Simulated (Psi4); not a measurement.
H2O2, charge +1, doublet, geometry from GFN2-xTB (a state made from the parent by changing its charge; the spin is typed, not shown lowest). Base run: MP2/def2-SV(P) (Psi4).

Here is a job for Psi4.
```
memory 2 GB

molecule mol {
1 2
O    -0.590657   -0.019005    0.259309
O     0.590657    0.019005   -0.259309
H    -1.289471   -0.034173   -0.463518
H     1.289471    0.034173    0.463518
}

set {
  basis def2-sv(p)
  reference uhf
}

energy('mp2')
print_variables()
```

Variants of this job, named by their change:

```
change                        ΔE vs base (eV)  SCF-reference <S^2>  SCF cycles
----------------------------  ---------------  -------------------  ----------
base                                     0.00                0.767          13
charge = 1; multiplicity = 6            21.86                8.772          15
charge = 2; multiplicity = 3            23.14                2.051          14
charge = 1; multiplicity = 4              ___                  ___          16
charge = 3; multiplicity = 2              ___                  ___          14
charge = 0; multiplicity = 1            -9.34                0.000          10
charge = 2; multiplicity = 1            21.38                0.000          10
```

Task: Some entries are withheld; supply them.

Result: 
- charge = 1; multiplicity = 4, ΔE vs base (eV): 9.37
- charge = 1; multiplicity = 4, SCF-reference <S^2>: 3.790
- charge = 3; multiplicity = 2, ΔE vs base (eV): 56.35
- charge = 3; multiplicity = 2, SCF-reference <S^2>: 0.799

Open shells are given as the SCF converged; they aren't shown to be the lowest states, and a large step between rows can be another state.

All states are at the same geometry, so the differences are vertical. Another spin state of an ion may lie lower. Anions depend strongly on diffuse functions, and one that lies above the neutral species isn't bound at this level. A row whose <S^2> is well above S(S+1) is a mixture of spin states.
